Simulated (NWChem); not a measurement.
**PH3 (phosphine) at 4 levels**

Wanted: a comparison of 4 runs (HF/STO-3G, HF/3-21G, B3LYP/6-31G*) of PH3 (phosphine). 

The calculation is run with NWChem 7.3.0.

2 further runs of the same task are left out: 1 that didn't finish, 1 set aside as unsound or not needed.

**1. Starting point**

The species is PH3 (4 atoms), meant as a singlet with charge 0. As SMILES, `P`. The P1–H4 distance was set to 2.130 Å, away from the relaxed value. At this shape a bond of the SMILES string is far longer than usual.

Bond lengths: P1–H2 1.420 Å, P1–H3 1.420 Å. Angles: H2–P1–H3 93.1°. A long bond or contact: P1–H4 2.130 Å.

**2. A single-point energy at HF/STO-3G (run 1)**

File mol.nw:

```
start mol
memory total 2200 mb
geometry units angstroms noautosym nocenter noautoz
P     0.504648   -1.001493   -0.180752
H     0.789548   -0.708993    1.179048
H    -0.846852   -1.337993    0.094848
H     0.028700    1.023500   -0.636900
end
basis spherical bse
* library STO-3G
end
scf
thresh 1e-08
maxiter 80
print medium
end
task scf energy
```

Launch:

```bash
$ nwchem mol.nw > mol.out
```

Log:

```text
[...]
  functions       =    12
[...]
  wavefunction    = RHF
[...]
         Total SCF energy =   -338.486201615398
      One-electron energy =   -501.504415936805
      Two-electron energy =    147.449075887360
 Nuclear repulsion energy =     15.569138434047
        Time for solution =      0.1s
[...]
```

Wall time 0.62 s (1 thread of Intel Xeon Platinum 8375C at 2.90GHz (Ice Lake), shared host); peak memory 0.1 GiB.

**3. The energy at HF/3-21G (run 2)**

File run.py:

```python
from ase import Atoms
from ase.calculators.nwchem import NWChem

system = Atoms('PHHH', positions=[
    [0.504648, -1.001493, -0.180752],
    [0.789548, -0.708993, 1.179048],
    [-0.846852, -1.337993, 0.094848],
    [0.028700, 1.023500, -0.636900],
])

calc = NWChem(
    label='h3p',
    theory='scf',
    memory='2200 mb',
    basis='3-21G',
    basispar='spherical bse',
    scf={'nopen': '0', 'rhf': None, 'thresh': '1e-08', 'maxiter': '80'},
    task='energy',
)
system.calc = calc

print("Total energy (eV):", round(system.get_potential_energy(), 6))
print("dipole (e A):", system.get_dipole_moment().round(4))
```

Launch:

```bash
$ export ASE_NWCHEM_COMMAND="nwchem PREFIX.nwi > PREFIX.nwo"
$ python run.py
```

Log:

```text
Total energy (eV): -9268.971626
dipole (e A): [-0.115  -0.0515  0.2034]
```

The calculator wrote h3p.nwi:

```
title "h3p"

permanent_dir h3p

scratch_dir h3p

start h3p

geometry units angstrom nocenter noautosym noautoz
  P  5.0464799999999999e-01 -1.0014930000000000e+00 -1.8075200000000000e-01
  H  7.8954800000000003e-01 -7.0899299999999998e-01 1.1790480000000001e+00
  H  -8.4685200000000005e-01 -1.3379930000000000e+00 9.4848000000000002e-02
  H  2.8700000000000000e-02 1.0235000000000001e+00 -6.3690000000000002e-01
end

memory 2200 mb

basis spherical bse noprint
   * library 3-21G
end

scf
  nopen 0
  rhf
  thresh 1e-08
  maxiter 80
end

task scf energy
```

h3p.nwo:

```text
Northwest Computational Chemistry Package (NWChem) 7.3.0
             --------------------------------------------------------

           Job information
           ---------------

    nwchem branch   = 7.3.0
    use scalapack   = T
    input           = h3p.nwi
    prefix          = h3p.
    data base       = h3p/h3p.db
    status          = startup
    nproc           =        1

           Memory information
           ------------------

    heap     =     72089594 doubles =      550.0 Mbytes
    stack    =     72089599 doubles =      550.0 Mbytes
    global   =    144179200 doubles =     1100.0 Mbytes (distinct from heap & stack)
    total    =    288358393 doubles =     2200.0 Mbytes
    verify   = yes
    hardfail = no

           Directory information
           ---------------------

  0 permanent = h3p
  0 scratch   = h3p

                                NWChem Input Module
                                -------------------

                                        h3p
                                        ---

[... 93 lines left out ...]
 Total energy =    -340.359747
[... 1 line left out ...]
 2-e energy   =     145.924750
[... 8 lines left out ...]
 Convergence threshold     :          1.000E-08
[... 12 lines left out ...]
       Final RHF  results
[... 3 lines left out ...]
      One-electron energy =   -501.898582968947
[... 1 line left out ...]
 Nuclear repulsion energy =     15.569138434047
[... 27 lines left out ...]
                       ROHF Final Molecular Orbital Analysis
[... 145 lines left out ...]
 center of mass
 --------------
 x =   0.86723345 y =  -1.78157282 z =  -0.27551047

 moments of inertia (a.u.)
 ------------------
          22.583446662948           1.205998520040          -1.029175667289
           1.205998520040          14.955919875535           2.475923841938
          -1.029175667289           2.475923841938          22.482139952856

  Mulliken analysis of the total density
  --------------------------------------

    Atom       Charge   Shell Charges
 -----------   ------   -------------------------------------------------------
    1 P   15    14.88   2.00  1.97  5.87  0.84  1.69  1.02  1.50
    2 H    1     1.05   0.44  0.61
    3 H    1     1.05   0.44  0.61
    4 H    1     1.02   0.26  0.75

       Multipole analysis of the density wrt the origin
       ------------------------------------------------

     L   x y z        total         open         nuclear
     -   - - -        -----         ----         -------
     0   0 0 0     -0.000000      0.000000     18.000000

     1   1 0 0     -0.217248      0.000000     14.250643
[... 8 lines of this table left out ...]
     2   0 0 2    -12.711970      0.000000      8.195097

 Task  times  cpu:        0.2s     wall:        0.2s
 Total times  cpu:        0.2s     wall:        0.2s
```

Wall time 1.1 s (1 thread of Intel Xeon Platinum 8375C at 2.90GHz (Ice Lake), shared host); peak memory 0.1 GiB.

Run 3 isn't shown in full; the table further down has it.

**4. The energy at B3LYP/6-31G(d) (Cartesian functions) (run 4)**

File a.nw:

```
start a
title "H3P"
memory 2200 mb
charge 0
geometry units au noautosym nocenter noautoz
P   0.95364651 -1.89254749 -0.34157178
H   1.49202948 -1.33980259  2.22807781
H  -1.60031835 -2.52844033  0.17923674
H   0.05423514  1.93413469 -1.20356657
end
basis
* library 6-31G*
end
dft
xc b3lyp
mult 1
grid xfine
convergence energy 1e-08
iterations 100
mulliken
noprint "final vectors analysis"
end
task dft energy
```

Launch:

```bash
$ nwchem a.nw > a.out
```

Log:

```text
[...]
          Wavefunction type:  closed shell.
          No. of atoms     :     4
          No. of electrons :    18
[...]
          Charge           :     0
          Spin multiplicity:     1
[...]
          AO basis - number of functions:    25
[...]
              XC Information
              --------------
                         B3LYP Method XC Potential
                     Hartree-Fock (Exact) Exchange  0.200
                        Slater Exchange Functional  0.800 local
                    Becke 1988 Exchange Functional  0.720 non-local
              Lee-Yang-Parr Correlation Functional  0.810
                  VWN I RPA Correlation Functional  0.190 local
[...]
 d= 0,ls=0.0,diis     1   -343.0534058851 -3.59D+02  1.75D-02  1.41D-01     0.6
[...]
 d= 0,ls=0.0,diis     8   -343.0687132874 -1.38D-10  4.30D-07  4.35D-11     3.2
         Total DFT energy =     -343.068713287352
      One electron energy =     -504.223644736539
           Coulomb energy =      169.798388457181
    Exchange-Corr. energy =      -24.212594297460
 Nuclear repulsion energy =       15.569137289467
[...]
      Total Density - Mulliken Population Analysis
     ---------------------------------------------
    Atom       Charge   Shell Charges
 -----------   ------   -------------------------------------------------------
    1 P   15    15.03   2.00  1.99  5.97  1.34  2.21  0.56  0.93  0.03
    2 H    1     0.97   0.51  0.46
    3 H    1     0.97   0.51  0.46
    4 H    1     1.03   0.37  0.66
[...]
```

It took 3.9 s on 1 thread of Intel Xeon Platinum 8375C at 2.90GHz (Ice Lake), shared host; peak memory 0.12 GiB.

**5. All runs side by side**

```
run                               level  iteration cap  module  energy (Eh)  dipole moment (D)  HOMO energy (eV)  LUMO energy (eV)  wall time
  1                           HF/STO-3G             80     scf  -338.486202               0.89             -7.16              5.89     0.62 s
  2                            HF/3-21G             80     scf  -340.628427               1.15            -10.24              1.41      1.1 s
  3  B3LYP/6-31G* (spherical functions)            100     dft  -343.066233               1.05             -7.60             -2.22      3.6 s
  4  B3LYP/6-31G* (Cartesian functions)            100     dft  -343.068713               1.05                 –                 –      3.9 s
```

**6. Outcome**

| quantity | value |
| --- | --- |
| run 4: total energy | -343.06871 Eh |
| run 4: dipole moment | 1.05 D |

The dipole moment (its size) runs from 0.89 D (HF/STO-3G) to 1.15 D (HF/3-21G). Over runs 1, 2, 3 the HOMO–LUMO gap runs from 5.38 eV (B3LYP/6-31G*) to 13.05 eV (HF/STO-3G). The two ends differ in method and basis. In run 1 the basis is minimal, so the values are rough. All runs together took 9.3 s, the longest 3.9 s.
